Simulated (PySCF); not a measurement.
## butyl methyl sulfide, C5H12S

Molfile (atoms numbered from 1):
```
C5H12S
     RDKit          3D

 18 17  0  0  0  0  0  0  0  0999 V2000
   -2.2259    1.3656   -0.5227 C   0  0  0  0  0  0  0  0  0  0  0  0
   -1.3732    0.1899   -0.0757 C   0  0  0  0  0  0  0  0  0  0  0  0
   -0.3611   -0.2512   -1.1228 C   0  0  0  0  0  0  0  0  0  0  0  0
    0.5352   -1.3997   -0.6808 C   0  0  0  0  0  0  0  0  0  0  0  0
    1.5999   -1.0587    0.7503 S   0  0  0  0  0  0  0  0  0  0  0  0
    2.7443    0.1341    0.0276 C   0  0  0  0  0  0  0  0  0  0  0  0
   -2.7956    1.1281   -1.4359 H   0  0  0  0  0  0  0  0  0  0  0  0
   -2.9498    1.6587    0.2526 H   0  0  0  0  0  0  0  0  0  0  0  0
   -1.6043    2.2480   -0.7453 H   0  0  0  0  0  0  0  0  0  0  0  0
   -0.8312    0.4421    0.8511 H   0  0  0  0  0  0  0  0  0  0  0  0
   -2.0214   -0.6671    0.1807 H   0  0  0  0  0  0  0  0  0  0  0  0
   -0.8883   -0.5639   -2.0425 H   0  0  0  0  0  0  0  0  0  0  0  0
    0.2613    0.6112   -1.4212 H   0  0  0  0  0  0  0  0  0  0  0  0
   -0.0739   -2.2626   -0.3651 H   0  0  0  0  0  0  0  0  0  0  0  0
    1.1706   -1.7473   -1.5122 H   0  0  0  0  0  0  0  0  0  0  0  0
    3.5140    0.3355    0.7855 H   0  0  0  0  0  0  0  0  0  0  0  0
    2.2535    1.0852   -0.2273 H   0  0  0  0  0  0  0  0  0  0  0  0
    3.2356   -0.2773   -0.8679 H   0  0  0  0  0  0  0  0  0  0  0  0
  1  2  1  0
  2  3  1  0
  3  4  1  0
  4  5  1  0
  5  6  1  0
  1  7  1  0
  1  8  1  0
  1  9  1  0
  2 10  1  0
  2 11  1  0
  3 12  1  0
  3 13  1  0
  4 14  1  0
  4 15  1  0
  6 16  1  0
  6 17  1  0
  6 18  1  0
M  END
```

Level of theory: quadratic response CAM-B3LYP/aug-cc-pVDZ first hyperpolarisability, Taylor convention, gas phase in PySCF. Geometry: PBE0-D3(BJ)/def2-SVP.

Problem. Give the tensor of the static β(0;0,0) in the axes of these coordinates.

Solution. In au, Taylor convention; rows are the first index (the induced dipole):
|  | xx | yy | zz | xy | xz | yz |
| --- | --- | --- | --- | --- | --- | --- |
| x | +2.2 | -24.0 | +5.6 | -6.1 | -5.8 | +29.5 |
| y | -6.1 | +34.3 | +22.3 | -24.0 | +29.5 | -13.0 |
| z | -5.8 | -13.0 | +16.0 | +29.5 | +5.6 | +22.3 |

Norm of βᵢ = ⅓ Σⱼ (βᵢⱼⱼ + βⱼᵢⱼ + βⱼⱼᵢ): 53.1 au, hyper-Rayleigh value 35.1 au.

A run of the PySCF calculation behind this (18 atoms in its input) took 71 s (wall time) on one thread of Intel Xeon Platinum 8259CL, with a peak memory of 1 GiB. The host was shared, so the time is rough.
